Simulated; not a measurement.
Lattice parameter c of Te (model structure, started from the dhcp type, P6₃/mmc, No. 194, 4 atoms in the cell) at several levels of theory

No measured value is used here. On relaxation the cell flattened along c, far from the close packing of true dhcp. The lattice parameter a is 4.196 Å with PBE, 4.055 Å with PBEsol and 4.048 Å with PBE-D3(BJ), so the longer c of the last two goes with a shorter a and a smaller volume.

```json
[
 {"level (code)": "PBE", "value (Å)": "8.432"},
 {"level (code)": "PBEsol", "value (Å)": "8.478"},
 {"level (code)": "PBE-D3(BJ)", "value (Å)": "8.520"}
]
```

The program's density-functional and Hartree–Fock values are scalar-relativistic unless marked +SOC, with PAW data made under PBE.

A model structure was made by putting elements into a prototype or built by hand; it is no filed structure, need not be a known phase, and can be a saddle point held by its symmetry.

The program is a first-principles code.
